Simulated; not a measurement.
The input, for the program:

```yaml
crystal:
  periodic: [false, false, false]
  atoms:
    - {symbol: C, position_ang: [0.000000, 0.000000, 0.000000]}
    - {symbol: Ga, position_ang: [0.000000, 0.000000, 1.551000]}
basis:
  gaussian: {orbitals: cc-pVDZ}
magnetization: {spin_polarized: false, initial_magnetization: 1}
correlation: {method: sc_nevpt2, electrons: outside_noble_gas, active_space: {window: {electrons: 3, orbitals: 3}, places: [1, 2]}}
accuracy: high
```

```sh
$ dft run in.yaml --threads 1 --pin off --events-out ev --progress --plain --max-ram 2393MiB
```

Q: One thing in this input was set wrong on purpose, beside settings that are merely unusual. What is the gravest fault, and what does the program do?

A: Two definitions of the active space. How the run ends: refused.
```
Error: invalid value for `correlation.active_space`: name one of window, places and ras
```

The run behind this (2 atoms in its input) lasted 0.03 s of wall time on one thread of Arm Neoverse V2. The host was shared, and the program was a development build.
